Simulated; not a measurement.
A run for the program: U-wB97X-V/cc-pVTZ on BF3 (SMILES FB(F)F), a point of a bond scan (R = 3.552 Å).

Input:
```yaml
crystal:
  periodic: [false, false, false]
  atoms:
    - {symbol: F, position_ang: [3.18922226, -1.55715105, 0.14983793]}
    - {symbol: B, position_ang: [0.00000000, 0.00000000, -0.00000000]}
    - {symbol: F, position_ang: [-1.08952367, -0.73571051, -0.05074311]}
    - {symbol: F, position_ang: [-0.09166976, 1.31243313, -0.00475242]}
basis:
  gaussian:
    orbitals: cc-pVTZ
hamiltonian:
  xc: {name: wB97X-V}
magnetization: {spin_polarized: true, initial_magnetization: 0}
```

### Question
Predict the final total energy.

### Answer
-324.3094 hartree. Its determinant has ⟨S²⟩ = 0.93, a mixture of spin states.

### Question
How many basis functions does it have, and what does it roughly cost on one machine?

### Answer
120 functions; about 20 core-seconds (a rough figure).
